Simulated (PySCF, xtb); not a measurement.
Bonds broken one at a time in the series SiF3-X. Isolated molecules, 0 K electronic values unless said otherwise. One relaxed conformer stands for each flexible species; it need not be the lowest. Strings in code marks are SMILES.

Quantity: homolytic bond dissociation enthalpy at 298 K (no spin–orbit term), in eV. Thermal and zero-point terms are GFN2-xTB rigid-rotor harmonic values (xtb).

Level 1: B3LYP/3-21G // r2SCAN-D4/def2-TZVP (PySCF)
Level 2: M06-2X/6-31G* // r2SCAN-D4/def2-TZVP (PySCF)
Level 3: PBE/6-31G* // r2SCAN-D4/def2-TZVP (PySCF)
Level 4: frozen-core MP2/6-31G* // r2SCAN-D4/def2-TZVP (PySCF)

```json
[
 {"species": "Si–F bond of `C[Si](F)(F)F`, giving `C[Si](F)F` and `[F]`", "level 1": "(withheld)", "level 2": "7.08", "level 3": "(withheld)", "level 4": "(withheld)"},
 {"species": "F–Si bond of `F[Si](F)(F)[SeH]`, giving `F[Si](F)[SeH]` (F–Si–Se–H torsion 62°) and `[F]`", "level 1": "5.97", "level 2": "6.78", "level 3": "6.73", "level 4": "6.90"},
 {"species": "C–Si bond of `C[Si](F)(F)F`, giving `F[Si](F)F` and `[CH3]`", "level 1": "4.69", "level 2": "4.52", "level 3": "4.38", "level 4": "(withheld)"},
 {"species": "Si–F bond of `N[Si](F)(F)F`, giving `N[Si](F)F` and `[F]`", "level 1": "6.50", "level 2": "7.08", "level 3": "6.96", "level 4": "7.15"},
 {"species": "B–Si bond of `B[Si](F)(F)F`, giving `F[Si](F)F` and `[BH2]`", "level 1": "4.45", "level 2": "(withheld)", "level 3": "4.12", "level 4": "4.04"},
 {"species": "Si–Br bond of `F[Si](F)(F)Br`, giving `F[Si](F)F` and `[Br]`", "level 1": "(withheld)", "level 2": "4.23", "level 3": "(withheld)", "level 4": "4.31"},
 {"species": "F–Si bond of `F[Si](F)(F)F`, giving `F[Si](F)F` and `[F]`", "level 1": "6.31", "level 2": "7.03", "level 3": "(withheld)", "level 4": "7.09"},
 {"species": "O–Si bond of `O[Si](F)(F)F`, giving `F[Si](F)F` and `[OH]`", "level 1": "5.64", "level 2": "6.00", "level 3": "5.77", "level 4": "(withheld)"},
 {"species": "F–Si bond of `F[SiH](F)F`, giving `F[SiH]F` and `[F]`", "level 1": "6.27", "level 2": "(withheld)", "level 3": "6.97", "level 4": "7.10"},
 {"species": "N–Si bond of `N[Si](F)(F)F`, giving `F[Si](F)F` and `[NH2]`", "level 1": "5.38", "level 2": "5.23", "level 3": "4.92", "level 4": "5.14"},
 {"species": "Si–Se bond of `F[Si](F)(F)[SeH]`, giving `F[Si](F)F` and `[SeH]`", "level 1": "(withheld)", "level 2": "3.51", "level 3": "3.74", "level 4": "3.65"},
 {"species": "F–Si bond of `F[Si](F)(F)Br`, giving `F[Si](F)Br` and `[F]`", "level 1": "5.98", "level 2": "(withheld)", "level 3": "6.75", "level 4": "6.90"}
]
```

Q: Some entries are withheld; supply them.

A: 
- Si–F bond of `C[Si](F)(F)F`, giving `C[Si](F)F` and `[F]`, level 1: 6.50
- Si–F bond of `C[Si](F)(F)F`, giving `C[Si](F)F` and `[F]`, level 3: 7.04
- Si–F bond of `C[Si](F)(F)F`, giving `C[Si](F)F` and `[F]`, level 4: 7.17
- C–Si bond of `C[Si](F)(F)F`, giving `F[Si](F)F` and `[CH3]`, level 4: 4.41
- B–Si bond of `B[Si](F)(F)F`, giving `F[Si](F)F` and `[BH2]`, level 2: 4.16
- Si–Br bond of `F[Si](F)(F)Br`, giving `F[Si](F)F` and `[Br]`, level 1: 3.60
- Si–Br bond of `F[Si](F)(F)Br`, giving `F[Si](F)F` and `[Br]`, level 3: 4.38
- F–Si bond of `F[Si](F)(F)F`, giving `F[Si](F)F` and `[F]`, level 3: 6.96
- O–Si bond of `O[Si](F)(F)F`, giving `F[Si](F)F` and `[OH]`, level 4: 5.98
- F–Si bond of `F[SiH](F)F`, giving `F[SiH]F` and `[F]`, level 2: 7.01
- Si–Se bond of `F[Si](F)(F)[SeH]`, giving `F[Si](F)F` and `[SeH]`, level 1: 3.18
- F–Si bond of `F[Si](F)(F)Br`, giving `F[Si](F)Br` and `[F]`, level 2: 6.79
